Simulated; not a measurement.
Input:

```yaml
crystal:
  periodic: [false, false, false]
  atoms:
    - { symbol: Si, position_ang: [0.0, 0.0, 0.0] }
    - { symbol: Si, position_ang: [0.0, 0.0, 2.57] }
    - { symbol: H, position_ang: [-1.3148, -0.4067, 3.0574] }
    - { symbol: H, position_ang: [1.0096, -0.9353, 3.0574] }
    - { symbol: H, position_ang: [0.3052, 1.342, 3.0574] }
    - { symbol: H, position_ang: [1.3768, 0.0, -0.4862] }
    - { symbol: H, position_ang: [-0.6877, 1.1914, -0.4862] }
    - { symbol: H, position_ang: [-0.6877, -1.1914, -0.4862] }
    - { symbol: H, position_ang: [-1.6702, 0.0, 0.555] }
    - { symbol: H, position_ang: [-1.464, 0.0, 1.5048] }
basis:
  gaussian: { orbitals: def2-SVP }
hamiltonian:
  xc: pbe0
relax:
  f_tol: 0.15
  max_steps: 25
  restrain:
    - { distance: [0, 8], at: 2.66, k: 30.0 }
    - { distance: [9, 1], at: 2.66, k: 30.0 }
    - { distance: [0, 1], at: 2.22, k: 30.0 }
    - { distance: [9, 8], at: 0.66, k: 30.0 }
```

Run as:

```bash
$ dft run input.yaml --threads 1 --pin off --max-ram 2048MiB --backend cpu --events-out ev --progress --plain --runs-dir out
```

Hardware: 1 thread of Arm Neoverse V1, on a shared host.

Q: Roughly how long does this run take, and how much memory?

A: 17 s, with a peak of 0.14 GiB, for 7 ionic steps.
